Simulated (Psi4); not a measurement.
**PBE0/cc-pVQZ (density fitting, sweep point 5) run of Si2H6 (disilane)**

What is the vertical ionisation energy of Si2H6 (disilane) at PBE0/cc-pVQZ (density fitting, sweep point 5)? 

Program for the calculation: Psi4 1.11.

## (1) The system as given

Si2H6 has 8 atoms, charge 0, and is taken as a singlet. SMILES: `[SiH3][SiH3]`. The shape is that of a PBE0-D4/def2-TZVP optimisation.

Bond lengths: Si1–Si2 2.338 Å, Si1–H3 1.488 Å, Si1–H4 1.488 Å, Si1–H5 1.488 Å, Si2–H6 1.488 Å, Si2–H7 1.488 Å, Si2–H8 1.488 Å. Some angles: Si1–Si2–H6 110.3°, Si1–Si2–H7 110.3°, Si1–Si2–H8 110.3°, Si2–Si1–H3 110.3°, Si2–Si1–H4 110.3°, Si2–Si1–H5 110.3°, H6–Si2–H7 108.7°, H6–Si2–H8 108.7°, H7–Si2–H8 108.7°, H3–Si1–H4 108.7°.

## (2) A single-point energy at PBE0/cc-pVQZ (density fitting, sweep point 5)

File input.dat:

```
memory 1600 mb

molecule {
  Si    -0.340500     0.490200    -1.004900
  Si     0.363500    -0.504400     0.991000
  H      0.833900     0.948200    -1.794900
  H     -1.112900    -0.483900    -1.821900
  H     -1.208000     1.664100    -0.717900
  H      1.139000     0.468600     1.806300
  H      1.228100    -1.680500     0.704000
  H     -0.811000    -0.959200     1.782600
  symmetry c1
}

set {
  basis                cc-pVQZ
  puream               true
  scf_type             df
  dft_radial_points    99
  dft_spherical_points 590
}

E, wfn = energy("pbe0", return_wfn=True)
```

The run is started by

```sh
$ psi4 -n 1 input.dat output.dat
```

output.dat:

```text
[...]
  Running in c1 symmetry.
[...]
  Nuclear repulsion =   90.773081159957201
[...]
  Multiplicity = 1
[...]
  Nalpha       = 17
  Nbeta        = 17
[...]
    Number of basis functions: 298
[...]
   @DF-RKS iter   1:  -582.28959481030961   -4.26715e-01   1.10432e-03 DIIS/ADIIS
[...]
   @DF-RKS iter   6:  -582.35294332770445   -8.41632e-08   8.50917e-08 DIIS
[...]
    Orbital Energies [Eh]
    ---------------------
    Doubly Occupied:
       1A    -66.266205     2A    -66.266202     3A     -5.332830
       4A     -5.332734     5A     -3.667347     6A     -3.666972
       7A     -3.666972     8A     -3.666915     9A     -3.666914
      10A     -3.666727    11A     -0.585625    12A     -0.521212
      13A     -0.376528    14A     -0.376521    15A     -0.351388
      16A     -0.351381    17A     -0.308086
[...]
  @DF-RKS Final Energy:  -582.35294332770445
   => Energetics <=
    Nuclear Repulsion Energy =             90.7730811599572007
    One-Electron Energy =                -986.6876207802658882
    Two-Electron Energy =                 346.6246351266638612
    DFT Exchange-Correlation Energy =     -33.0630388340596397
    Empirical Dispersion Energy =           0.0000000000000000
    VV10 Nonlocal Energy =                  0.0000000000000000
    Total Energy =                       -582.3529433277044518
[...]
 Multipole Moments:
 ------------------------------------------------------------------------------------
     Multipole            Electronic (a.u.)      Nuclear  (a.u.)        Total (a.u.)
 ------------------------------------------------------------------------------------
 L = 1.  Multiply by 2.5417464519 to convert [e a0] to [Debye]
 Dipole X            :         -0.0001238            0.0000845           -0.0000393
 Dipole Y            :          0.0001277           -0.0000845            0.0000431
 Dipole Z            :          0.0001312           -0.0000845            0.0000466
 Magnitude           :                                                    0.0000747
[...]
```

Run time: 42 s. Hardware: 1 thread of Intel Xeon Platinum 8488C (Sapphire Rapids), shared host; peak memory 1.4 GiB.

## (3) The doublet cation, same level

File h6si2.inp:

```
memory 1600 mb

molecule m {
  1 2
  Si    -0.340500     0.490200    -1.004900
  Si     0.363500    -0.504400     0.991000
  H      0.833900     0.948200    -1.794900
  H     -1.112900    -0.483900    -1.821900
  H     -1.208000     1.664100    -0.717900
  H      1.139000     0.468600     1.806300
  H      1.228100    -1.680500     0.704000
  H     -0.811000    -0.959200     1.782600
  units angstrom
  symmetry c1
}

set basis cc-pVQZ
set reference uks
set puream true
set scf_type df
set dft_radial_points 99
set dft_spherical_points 590
set maxiter 150

energy('pbe0')
```

The run is started by

```sh
$ psi4 -i h6si2.inp -o h6si2.out -n 1
```

h6si2.out:

```text
[...]
  Running in c1 symmetry.
[...]
  Nuclear repulsion =   90.773081159957201
[...]
  Multiplicity = 2
[...]
  Nalpha       = 17
  Nbeta        = 16
[...]
    Number of basis functions: 298
[...]
   @DF-UKS iter   1:  -581.94788240375578   -8.50023e-02   7.51229e-04 DIIS/ADIIS
[...]
   @DF-UKS iter   7:  -581.96776523906533   -3.25155e-08   1.15980e-07 DIIS
[...]
   @S^2 Observed:                7.537038586E-01
[...]
    Orbital Energies [Eh]
    ---------------------
    Alpha Occupied:
       1A    -66.527593     2A    -66.527589     3A     -5.593633
       4A     -5.593522     5A     -3.934615     6A     -3.933927
       7A     -3.924908     8A     -3.924908     9A     -3.924850
      10A     -3.924849    11A     -0.847287    12A     -0.755093
      13A     -0.604756    14A     -0.604751    15A     -0.584304
      16A     -0.575454    17A     -0.575449
    Alpha Virtual:
      18A     -0.220660    19A     -0.220656    20A     -0.195271
      21A     -0.169127    22A     -0.149965    23A     -0.149960
      24A     -0.117281    25A     -0.074489    26A     -0.070832
[...]
  @DF-UKS Final Energy:  -581.96776523906533
   => Energetics <=
    Nuclear Repulsion Energy =             90.7730811599572007
    One-Electron Energy =                -978.1979278154897202
    Two-Electron Energy =                 338.2962294178200295
    DFT Exchange-Correlation Energy =     -32.8391480013528252
    Empirical Dispersion Energy =           0.0000000000000000
    VV10 Nonlocal Energy =                  0.0000000000000000
    Total Energy =                       -581.9677652390652156
[...]
 Multipole Moments:
 ------------------------------------------------------------------------------------
     Multipole            Electronic (a.u.)      Nuclear  (a.u.)        Total (a.u.)
 ------------------------------------------------------------------------------------
 L = 1.  Multiply by 2.5417464519 to convert [e a0] to [Debye]
 Dipole X            :         -0.0001012            0.0000845           -0.0000167
 Dipole Y            :          0.0001125           -0.0000845            0.0000280
 Dipole Z            :          0.0000917           -0.0000845            0.0000072
 Magnitude           :                                                    0.0000334
[...]
```

Wall time 90 s (1 thread of Intel Xeon Platinum 8488C (Sapphire Rapids), shared host); peak memory 1.4 GiB.

## (4) Summary of results

Level: PBE0/cc-pVQZ (density fitting, sweep point 5).

```
                                          quantity          value
                       singlet Si2H6: total energy  -582.35294 Eh
                      singlet Si2H6: dipole moment         0.00 D
                        singlet Si2H6: HOMO energy       -8.38 eV
                        singlet Si2H6: LUMO energy        0.29 eV
                      singlet Si2H6: HOMO–LUMO gap        8.67 eV
                      doublet cation: total energy  -581.96777 Eh
doublet cation: HOMO energy (highest over α and β)      -15.43 eV
 doublet cation: LUMO energy (lowest over α and β)      -12.52 eV
                              doublet cation: ⟨S²⟩          0.754
vertical ionisation energy (to the doublet cation)      10.481 eV
```

What this shows: Removing an electron at fixed nuclei costs 10.48 eV (242 kcal/mol). −ε(HOMO) before ionisation, 8.38 eV, is 2.10 eV below this ionisation energy.
